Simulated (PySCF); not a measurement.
Predicted microwave data (PBE0-D3(BJ)/def2-SVP geometry optimisation, gas phase in PySCF 2.14.0) for one isomer of C6H8:

| Quantity | Value |
| --- | --- |
| Rotational constants | A = 9880, B = 2332, C = 2067 MHz |
| Dipole components | \|μa\| = 0.80 D, \|μb\| = 0.00 D, \|μc\| = 0.05 D |
| Inertial defect | -23.39 u·Å² |
| κ | -0.93 |

Problem. Which structure is it? (One computed conformer of each.)
A. bicyclo[3.1.0]hex-2-ene (`C1=C[C@H]2C[C@H]2C1`)
B. `[CH3:1][CH2:2][CH:3]=[C:4]1[CH:5]=[CH:6]1` with C1–C2–C3–C4 117°
C. `CC=C=C=CC`
D. `C1[C@@H](C#C)[C@H]1C`
E. `[CH:1]#[C:2][CH:3]1[CH2:4][CH2:5][CH2:6]1` with C2–C3–C4–C5 -142°, C3–C4–C5–C6 20°, C4–C5–C6–C3 -20°, C2–C3–C6–C5 142° (ethynylcyclobutane)
F. `[CH2:1]=[CH:2]/[CH:3]=[CH:4]/[CH:5]=[CH2:6]` with C1–C2–C3–C4 180°, C3–C4–C5–C6 180°

Solution. E. It is C#CC1CCC1, a near-prolate asymmetric top, point group Cs. The candidates at the same level (rigid rotor, commonest isotopes):

```csv
SMILES,A (MHz),B (MHz),C (MHz),μa (D),μb (D),μc (D),Δ (u·Å²),point group,rotor
CC=C=C=CC,20667,1269,1214,0.00,0.00,0.00,-6.31,C2h,near-prolate asymmetric top
C=C/C=C/C=C,26496,1335,1271,0.00,0.00,0.00,0.00,C2h,near-prolate asymmetric top
CCC=C1C=C1,11928,1770,1687,1.80,0.62,0.22,-28.34,C1,near-prolate asymmetric top
C1=C[C@H]2C[C@H]2C1,6354,4531,3220,0.14,0.21,0.10,-34.13,–,asymmetric top
C#C[C@@H]1C[C@@H]1C,6078,2848,2227,0.93,0.09,0.04,-33.70,C1,asymmetric top
C#CC1CCC1,9880,2332,2067,0.80,0.00,0.05,-23.39,Cs,near-prolate asymmetric top
```

`C#C[C@@H]1C[C@@H]1C` has A 38 % too low; `C=C/C=C/C=C` has A 168 % too high; `CCC=C1C=C1` has B 24 % too low; `C1=C[C@H]2C[C@H]2C1` has B 94 % too high; `CC=C=C=CC` has A 109 % too high. In the right answer the mirror of this Cs structure is the ac plane, so μb vanishes by symmetry. No structure here is proved a minimum.

Timing: 6 timed runs behind this (PBE0-D3(BJ)/def2-SVP geometry optimisation; inputs of 14 atoms) took 20 to 55 s of wall time each (median 33 s), on one thread of various Arm Neoverse and Intel Xeon processors (where recorded). Some hosts were shared, so the times are rough.
